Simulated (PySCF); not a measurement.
PySCF was given this input:
```python
from pyscf import gto, scf, mp

mol = gto.Mole()
mol.atom = '''
    C     0.000000    0.000000   -0.000000
    F     0.761567    0.766691    0.747684
    F    -0.749402   -0.756914    0.769615
    F    -0.767915    0.750644   -0.757410
    F     0.755750   -0.760420   -0.759889
'''
mol.basis = 'sto-3g'
mol.charge = 0
mol.spin = 0
mol.verbose = 3
mol.build()

mf = scf.UHF(mol)
mf.kernel()

pt = mp.MP2(mf)
pt.kernel()
print('E(MP2) = %.10f' % pt.e_tot)
```

Problem. What does this run give for the SCF-reference Mulliken (on the basis functions themselves) charges in atom order, number of basis functions, SCF-reference dipole moment, nuclear repulsion energy, total energy?

Solution. 
```yaml
SCF-reference Mulliken (on the basis functions themselves) charges in atom order: C1 0.63, F2 -0.16, F3 -0.16, F4 -0.16, F5 -0.16
number_of_basis_functions: 25
SCF-reference dipole moment: 0.00 D
nuclear_repulsion_energy: 206.8295 Eh
total_energy: -429.675492 Ha
```
